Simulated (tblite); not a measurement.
# C4H4O2 (3-butynoic acid): GFN2-xTB

Aim: the energy change on altering one bond length of C4H4O2 (3-butynoic acid) at GFN2-xTB, from 2 runs. 

The calculation is run with tblite 0.8.0.

### 1 Starting point

The species is C4H4O2 (10 atoms), meant as a singlet with charge 0. As SMILES, `C#CCC(=O)O`. Geometry: relaxed at PBE0-D4/def2-TZVP. This is one conformer, not always the lowest.

Bond lengths: C1–C2 1.199 Å, C2–C3 1.448 Å, C3–C4 1.515 Å, C4–O5 1.199 Å, C4–O6 1.334 Å, C1–H7 1.064 Å, C3–H8 1.094 Å, C3–H9 1.095 Å, O6–H10 0.968 Å. Some angles: C1–C2–C3 178.7°, C2–C3–C4 117.3°, C3–C4–O5 122.6°, C3–C4–O6 113.8°, O5–C4–O6 123.6°, C2–C1–H7 179.4°, C2–C3–H8 110.8°, C2–C3–H9 110.4°, C4–C3–H8 106.2°, C4–C3–H9 105.9°.

### 2 Energy and gradient at GFN2-xTB

job.py

```python
import json
import numpy as np
from ase import Atoms
from ase.units import Bohr
from tblite.ase import TBLite
from ase.units import kJ, mol as mol_
from ase.units import Debye

system = Atoms(["C", "C", "C", "C", "O", "O", "H", "H", "H", "H"], positions=Bohr * np.array([
    [2.597807, -3.540213, -0.448810],
    [0.882502, -2.179799, 0.131525],
    [-1.221708, -0.586571, 0.856802],
    [-1.176543, 2.133123, -0.034960],
    [-2.917737, 3.549473, 0.280435],
    [0.975288, 2.798684, -1.167473],
    [4.130563, -4.731874, -0.972831],
    [-3.008444, -1.382335, 0.188217],
    [-1.387626, -0.505124, 2.918493],
    [0.795953, 4.559153, -1.631779],
]))
start = system.get_positions()

system.calc = TBLite(
    method="GFN2-xTB",
    multiplicity=1,
    accuracy=0.1,
    spin_polarization=1.0,
    verbosity=0,
)
print(f"Potential energy: {system.get_potential_energy() / (kJ / mol_):.6f} kJ/mol")
print(f"Dipole: {np.linalg.norm(system.get_dipole_moment()) / Debye:.4f} D")
print("Charges:", np.round(system.get_charges(), 4))
print("Forces (eV/angstrom):")
for a, F in zip(system, system.get_forces()):
    print(f"{a.symbol:<2} {F[0]:11.6f} {F[1]:11.6f} {F[2]:11.6f}")
json.dump(dict(energy=system.get_potential_energy(), forces=system.get_forces().tolist(), dipole=system.get_dipole_moment().tolist(), charges=system.get_charges().tolist(),
               symbols=system.get_chemical_symbols(), start=start.tolist(), final=system.positions.tolist()), open("results.json", "w"))
```

Command:

```bash
python job.py
```

The log of the run:

```text
Potential energy: -49006.469762 kJ/mol
Dipole: 1.3654 D
Charges: [-0.1008 -0.0133 -0.0723  0.3681 -0.416  -0.3651  0.0835  0.091   0.0923
  0.3326]
Forces (eV/angstrom):
C     0.214216   -0.125346   -0.085631
C     0.106900    0.044706   -0.076481
C    -0.183097   -0.080904    0.133758
C     0.270512   -0.485355    0.032022
O    -0.045309    0.199561   -0.049439
O    -0.310805    0.134699    0.092495
H    -0.441790    0.340530    0.152252
H     0.009676   -0.121959   -0.088552
H     0.114014   -0.051298    0.054162
H     0.265683    0.145367   -0.164586
```

It took 0.35 s on 1 thread of Intel Xeon at 2.70GHz, shared host.

### 3 The distorted shape, same level

job.py

```python
import json
import numpy as np
from tblite.interface import Calculator

symbols = ["C", "C", "C", "C", "O", "O", "H", "H", "H", "H"]
numbers = np.array([6, 6, 6, 6, 8, 8, 1, 1, 1, 1])
positions = np.array([  # bohr
    [2.858955, -3.752641, -0.496114],
    [1.143651, -2.392227, 0.084221],
    [-0.960559, -0.798999, 0.809498],
    [-0.915395, 1.920695, -0.082264],
    [-2.917737, 3.549473, 0.280435],
    [1.236436, 2.586256, -1.214776],
    [4.391712, -4.944302, -1.020135],
    [-2.747295, -1.594763, 0.140913],
    [-1.126477, -0.717552, 2.871189],
    [1.057101, 4.346725, -1.679082],
])

calc = Calculator("GFN2-xTB", numbers, positions, charge=0, uhf=0)
calc.set("verbosity", 0)
calc.set("accuracy", 0.1)
calc.add("spin-polarization", 1.0)
sp = calc.singlepoint()

print(f"E(total): {sp.get('energy') * 627.5095:.8f} kcal/mol")
eps = np.atleast_2d(sp.get("orbital-energies")) * 27.211386
occ = np.atleast_2d(sp.get("orbital-occupations"))
filled = occ.sum(axis=0) if eps.shape[0] == 1 else occ[0]
homo = np.nonzero(filled > 0.5)[0].max()
print("  MO   occupation   energy/eV")
for i in range(max(0, homo - 4), min(eps.shape[1], homo + 5)):
    print(f"{i + 1:4d} {filled[i]:10.4f} {eps[0, i]:12.4f}")
mu = sp.get("dipole") * 2.541746
print(f"Dipole moment: {np.linalg.norm(mu):.4f} D, components " + " ".join(f"{c:.4f}" for c in mu))
q = sp.get("charges")
g = sp.get("gradient")
print("atom     charge      dE/dx        dE/dy        dE/dz   (Eh/bohr)")
for i, s in enumerate(symbols):
    print(f"{s:<2}{i + 1:<3} {q[i]:9.4f} {g[i, 0]:12.7f} {g[i, 1]:12.7f} {g[i, 2]:12.7f}")
print(f"gradient norm {np.linalg.norm(g):.6f} Eh/bohr")
out = {k: np.asarray(sp.get(k)).tolist() for k in ("energy", "gradient", "charges", "dipole", "orbital-energies", "orbital-occupations")}
out.update(symbols=symbols, positions=(positions * 0.529177210903).tolist())
json.dump(out, open("results.json", "w"))
```

Command:

```bash
python job.py
```

The log of the run:

```text
E(total): -11691.95234336 kcal/mol
  MO   occupation   energy/eV
  12     1.0000     -13.3384
  13     1.0000     -12.3826
  14     1.0000     -11.8400
  15     1.0000     -11.5239
  16     1.0000     -11.2862
  17     0.0000      -7.6305
  18     0.0000      -4.6971
  19     0.0000      -4.4919
  20     0.0000       0.2542
Dipole moment: 2.5407 D, components 2.1220 -1.3378 -0.4031
atom     charge      dE/dx        dE/dy        dE/dz   (Eh/bohr)
C 1     -0.0964   -0.0041808    0.0021689    0.0017176
C 2     -0.0111   -0.0021022   -0.0031708    0.0022027
C 3     -0.0587    0.0113671   -0.0098907   -0.0021617
C 4      0.3267    0.0918645   -0.0768889   -0.0159078
O 5     -0.4770   -0.1277092    0.0993626    0.0245251
O 6     -0.3242    0.0282355   -0.0059151   -0.0102970
H 7      0.0881    0.0086666   -0.0063525   -0.0030775
H 8      0.1043    0.0002259    0.0026678    0.0011657
H 9      0.1054   -0.0016448    0.0012201   -0.0012949
H 10     0.3428   -0.0047226   -0.0032014    0.0031278
gradient norm 0.206843 Eh/bohr
```

It took 0.21 s on 1 thread of Intel Xeon at 2.70GHz, shared host.

### 4 Summary of results

Level: GFN2-xTB.

| quantity | value |
| --- | --- |
| first shape: total energy | -18.66558 Eh |
| first shape: dipole moment | 1.37 D |
| first shape: largest force on an atom | 0.578 eV/Å |
| distorted shape: total energy | -18.63231 Eh |
| distorted shape: dipole moment | 2.54 D |
| distorted shape: HOMO energy | -11.29 eV |
| distorted shape: LUMO energy | -7.63 eV |
| distorted shape: HOMO–LUMO gap | 3.66 eV |
| distorted shape: largest force on an atom | 8.416 eV/Å |
| energy change with the C4–O5 bond stretched from 1.199 to 1.379 Å | 0.905 eV |

What this shows: With the C4–O5 bond stretched from 1.199 to 1.379 Å the energy rises by 0.91 eV (87.3 kJ/mol). The first shape isn't relaxed at this level, so the change isn't measured from a minimum. The largest force (first shape) is 0.58 eV/Å: the shape isn't a stationary point for this species at this level. Mulliken charges (distorted shape) run from -0.48 on O5 to +0.34 on H10.
